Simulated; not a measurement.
**H$_{2}$S ··· OCS**

The pair of H$_{2}$S (SMILES S, atoms 1–3) and OCS (SMILES O=C=S, atoms 4–6), both closed shells, in one local arrangement (a lower one may exist), relaxed at PBE0-D4/def2-TZVP:

S1  (-0.630, 0.019, -1.871)
H2  (0.276, 0.999, -1.735)
H3  (0.312, -0.933, -1.779)
O4  (-1.261, -0.127, 1.943)
C5  (-0.122, -0.038, 1.805)
S6  (1.424, 0.080, 1.637)
(Å)

Computed with an electronic-structure code (basis: def2-TZVPPD, with def2-QZVPPD for the basis limit); correlated methods freeze the cores. B3LYP uses VWN-RPA correlation. Extrapolation: Hartree–Fock as exp(−7.88 √X), correlation as X^−2.97. Interaction energies count from these two fragments, frozen as in the pair, with the counterpoise correction; negative means bound.

Problem. What is the interaction energy by CCSD(T) at an estimated basis limit (MP2 extrapolated from triple and quadruple zeta, plus CCSD(T) − MP2 in triple zeta)? (An estimate is asked for; the value comes from the calculation.)

Solution. By the calculation: -4.7 kJ/mol. Hartree–Fock alone gives 2.8 kJ/mol at the basis limit, so without correlation the pair would not bind at this distance. It counts from the two fragments frozen as in the pair.

The same quantity by other methods in triple zeta, and each one's difference from that estimate:
```json
{"method": "PBE-D4", "E_int (kJ/mol)": "-5.7", "difference": "-1.0"}
{"method": "revPBE-D4", "E_int (kJ/mol)": "-4.9", "difference": "-0.2"}
{"method": "BLYP-D4", "E_int (kJ/mol)": "-4.6", "difference": "0.1"}
{"method": "r2SCAN-D4", "E_int (kJ/mol)": "-4.6", "difference": "0.2"}
{"method": "B97M-V", "E_int (kJ/mol)": "-4.4", "difference": "0.3"}
{"method": "PBE0-D4", "E_int (kJ/mol)": "-5.4", "difference": "-0.6"}
{"method": "B3LYP-D4", "E_int (kJ/mol)": "-5.0", "difference": "-0.3"}
{"method": "HSE06-D4", "E_int (kJ/mol)": "-5.3", "difference": "-0.6"}
{"method": "wB97X-V", "E_int (kJ/mol)": "-4.8", "difference": "-0.1"}
{"method": "wB97M-V", "E_int (kJ/mol)": "-4.7", "difference": "0.0"}
{"method": "B2PLYP", "E_int (kJ/mol)": "-0.8", "difference": "4.0"}
{"method": "HF", "E_int (kJ/mol)": "2.8", "difference": "7.5"}
{"method": "MP2", "E_int (kJ/mol)": "-4.8", "difference": "-0.1"}
{"method": "CCSD", "E_int (kJ/mol)": "-2.6", "difference": "2.2"}
{"method": "CCSD(T)", "E_int (kJ/mol)": "-3.6", "difference": "1.1"}
```
Differences are method less estimate.

Basis-set superposition shift (counterpoise-corrected less uncorrected): CCSD(T) 1.5; MP2 1.4; HF 0.2; PBE0-D4 0.2; wB97M-V 0.3 kJ/mol.

No T1 diagnostic of these runs exceeds 0.020.

For scale, one of the runs: CCSD(T)/def2-TZVPPD, 213 basis functions, launched by `dft run in.yaml --threads 4 --pin off --events-out ev --progress --plain --max-ram 9574MiB`. Hardware: 4 CPU threads of an Intel Xeon Platinum 8259CL, shared host. Wall time 29 s; peak host memory 2.9 GiB.
